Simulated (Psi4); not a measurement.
**[NO3]− (SMILES O=[N+]([O-])[O-]) at TPSS/def2-TZVP (sweep point 6)**

What is the vertical ionisation energy of [NO3]− at TPSS/def2-TZVP (sweep point 6)? 

Program for the calculation: Psi4 1.11.

## (1) The structure to begin with

[NO3]− has 4 atoms, charge -1, and is taken as a singlet. As SMILES, `O=[N+]([O-])[O-]`. The coordinates come from a GFN2-xTB relaxation.

Bond lengths: O1–N2 1.235 Å, N2–O3 1.235 Å, N2–O4 1.235 Å. Angles: O1–N2–O3 120.0°, O1–N2–O4 120.0°, O3–N2–O4 120.0°.

## (2) The energy at TPSS/def2-TZVP (sweep point 6)

The input, input.in:

```
memory 1600 mb

molecule molecule1 {
  -1 1
  O      0.295750     0.520330     1.080370
  N     -0.005970    -0.003400     0.003140
  O      0.467940    -1.101740    -0.303400
  O     -0.757710     0.584820    -0.780120
  symmetry c1
}

set globals {
  puream true
  scf_type pk
  dft_radial_points 99
  dft_spherical_points 590
}

E, wfn = energy('tpss/def2-TZVP', return_wfn=True)
```

On the command line:

```
$ psi4 -n 1 input.in input.out
```

input.out:

```text
[...]
  Running in c1 symmetry.
[...]
  Nuclear repulsion =  119.490016718017088
[...]
  Multiplicity = 1
[...]
  Nalpha       = 16
  Nbeta        = 16
[...]
    Number of basis functions: 124
[...]
   @RKS iter   1:  -280.22531607831428    6.62184e-02   7.57439e-03 DIIS/ADIIS
[...]
   @RKS iter   8:  -280.52053717373633   -1.29936e-07   3.03970e-07 DIIS
[...]
    Orbital Energies [Eh]
    ---------------------
    Doubly Occupied:
       1A    -18.651198     2A    -18.651165     3A    -18.651106
       4A    -14.109100     5A     -0.943305     6A     -0.727690
       7A     -0.727512     8A     -0.314997     9A     -0.269827
      10A     -0.235006    11A     -0.235002    12A     -0.045721
      13A     -0.045677    14A     -0.033260    15A     -0.033184
      16A      0.030262
[...]
  @RKS Final Energy:  -280.52053717373633
   => Energetics <=
    Nuclear Repulsion Energy =            119.4900167180170882
    One-Electron Energy =                -630.1815647590766503
    Two-Electron Energy =                 263.1418225317101474
    DFT Exchange-Correlation Energy =     -32.9708116643869147
    Empirical Dispersion Energy =           0.0000000000000000
    VV10 Nonlocal Energy =                  0.0000000000000000
    Total Energy =                       -280.5205371737363294
[...]
 Multipole Moments:
 ------------------------------------------------------------------------------------
     Multipole            Electronic (a.u.)      Nuclear  (a.u.)        Total (a.u.)
 ------------------------------------------------------------------------------------
 L = 1.  Multiply by 2.5417464519 to convert [e a0] to [Debye]
 Dipole X            :         -0.0058471            0.0000438           -0.0058032
 Dipole Y            :         -0.0033241            0.0000250           -0.0032992
 Dipole Z            :          0.0020906           -0.0000231            0.0020675
 Magnitude           :                                                    0.0069883
[...]
```

It took 17 s on 1 thread of Intel Xeon 6975P-C (Granite Rapids), shared host; peak memory 0.78 GiB.

## (3) Doublet neutral NO3

The input, calc.inp:

```
memory 1.6 GB

molecule {
  0 2
  O      0.295750     0.520330     1.080370
  N     -0.005970    -0.003400     0.003140
  O      0.467940    -1.101740    -0.303400
  O     -0.757710     0.584820    -0.780120
  symmetry c1
}

set {
  basis                def2-TZVP
  reference            uks
  puream               true
  scf_type             pk
  dft_radial_points    99
  dft_spherical_points 590
  maxiter              150
}

energy('tpss')
print_variables()
```

On the command line:

```
$ psi4 -n 1 calc.inp calc.out
```

calc.out:

```text
[...]
  Running in c1 symmetry.
[...]
  Nuclear repulsion =  119.490016718017088
[...]
  Multiplicity = 2
[...]
  Nalpha       = 16
  Nbeta        = 15
[...]
    Number of basis functions: 124
[...]
   @UKS iter   1:  -280.28031963017315    1.12149e-02   5.11732e-03 DIIS/ADIIS
[...]
   @UKS iter  10:  -280.40438047269379   -6.69916e-08   1.64643e-07 DIIS
[...]
   @S^2 Observed:                7.532192678E-01
[...]
    Orbital Energies [Eh]
    ---------------------
    Alpha Occupied:
       1A    -19.004901     2A    -19.004897     3A    -19.004891
       4A    -14.422669     5A     -1.269725     6A     -1.060957
       7A     -1.060823     8A     -0.632070     9A     -0.576948
      10A     -0.554356    11A     -0.554319    12A     -0.383312
      13A     -0.383291    14A     -0.347769    15A     -0.347735
      16A     -0.320235
    Alpha Virtual:
      17A     -0.130015    18A      0.066572    19A      0.195784
      20A      0.204982    21A      0.205128    22A      0.282262
      23A      0.297310    24A      0.297439    25A      0.387205
[...]
  @UKS Final Energy:  -280.40438047269379
   => Energetics <=
    Nuclear Repulsion Energy =            119.4900167180170882
    One-Electron Energy =                -620.1756994378458785
    Two-Electron Energy =                 252.8504436532384716
    DFT Exchange-Correlation Energy =     -32.5691414061034692
    Empirical Dispersion Energy =           0.0000000000000000
    VV10 Nonlocal Energy =                  0.0000000000000000
    Total Energy =                       -280.4043804726937879
[...]
 Multipole Moments:
 ------------------------------------------------------------------------------------
     Multipole            Electronic (a.u.)      Nuclear  (a.u.)        Total (a.u.)
 ------------------------------------------------------------------------------------
 L = 1.  Multiply by 2.5417464519 to convert [e a0] to [Debye]
 Dipole X            :         -0.0047386            0.0000438           -0.0046947
 Dipole Y            :         -0.0027226            0.0000250           -0.0026976
 Dipole Z            :          0.0022950           -0.0000231            0.0022719
 Magnitude           :                                                    0.0058719
[...]
```

Run time: 30 s. Hardware: 1 thread of Intel Xeon 6975P-C (Granite Rapids), shared host; peak memory 0.78 GiB.

## (4) What came out

Level: TPSS/def2-TZVP (sweep point 6).

| quantity | value |
| --- | --- |
| singlet [NO3]−: total energy | -280.52054 Eh |
| singlet [NO3]−: HOMO energy | 0.82 eV |
| singlet [NO3]−: LUMO energy | 4.85 eV |
| singlet [NO3]−: HOMO–LUMO gap (to an unbound level, set by the basis) | 4.03 eV |
| doublet neutral NO3: total energy | -280.40438 Eh |
| doublet neutral NO3: dipole moment | 0.01 D |
| doublet neutral NO3: HOMO energy (highest over α and β) | -8.71 eV |
| doublet neutral NO3: LUMO energy (lowest over α and β) | -7.19 eV |
| doublet neutral NO3: ⟨S²⟩ | 0.753 |
| vertical ionisation energy (to the doublet neutral) | 3.161 eV |

In words: The vertical ionisation energy comes to 3.16 eV (305 kJ/mol). −ε(HOMO) before ionisation, -0.82 eV, is 3.98 eV below this ionisation energy. The HOMO (singlet [NO3]−) lies at positive energy, 0.82 eV, as semi-local functionals often give for anions; only total energies tell whether the electron is bound.
